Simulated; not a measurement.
# How far each method lies from UCCSDT(Q) for H₂Ge–N⁺, triplet

Geometry: that of the H2Ge–N, doublet, kept fixed.

```yaml
atoms:
  - { symbol: Ge, position_ang: [0.0000, 0.0000, 0.2549] }
  - { symbol: N, position_ang: [0.0000, 0.0000, -1.4771] }
  - { symbol: H, position_ang: [0.0000, 1.2925, 1.0779] }
  - { symbol: H, position_ang: [0.0000, -1.2925, 1.0779] }
```

Basis cc-pVTZ. Correlated methods freeze the noble-gas cores and the filled d shells of p-block atoms, which leaves 10 electrons in 86 orbitals. R marks a restricted (for open shells ROHF) determinant, U an unrestricted one. Active spaces: valence = (10e, 10o) chosen from the atoms' valence shells. No spin–orbit coupling is included, and no scalar relativity.

Full CI isn't at hand for all of this; UCCSDT(Q) serves as the reference, and is uncertain by about the last step of the cluster series. The frozen core follows each run's orbitals, which can shift R against U totals by a few meV for light atoms and by up to 0.1 eV past Ca.

- UHF ⟨S²⟩: 2.012
- T1 diagnostic (RCCSD): 0.0220
- largest doubles amplitude (RCCSD): 0.031
- T1 diagnostic (UCCSD): 0.0191

```
   level  E − E(UCCSDT(Q)) (kJ/mol)  share of correlation (%)     wall time
     UHF                      669.8                      2.40             –
    UMP2                      112.4                     83.63             –
   UCCSD                       24.2                     96.48             –
UCCSD(T)                        4.1                     99.41  5.5 s (H100)
  UCCSDT                        0.9                     99.87             –
```

The correlation energy at UCCSDT(Q), counted from RHF, is -7.113 eV. That run took 24 s on 2 threads of AMD EPYC 7R13 with a shared H100 80 GB, shared host.

Run but not shown, since their state or frozen core can't be matched to the reference's or they repeat it: RHF, RMP2, RCCSD, RCCSD(T), BCCD(T), RCCSDT, RCCSDT(Q), CASSCF (valence space), NEVPT2 (valence space), MRCISD (valence space), MRCISD+Q (valence space).

Times hold each run's SCF and search for its determinant on a shared host, so for small cases they say little of a method's own cost.

Natural occupations of CASSCF (valence space) about the gap: 1.989 1.983 1.969 1.963 1.000 0.995 0.044 0.021 0.018 0.017; effectively unpaired electrons, Σ n²(2−n)², 2.02.
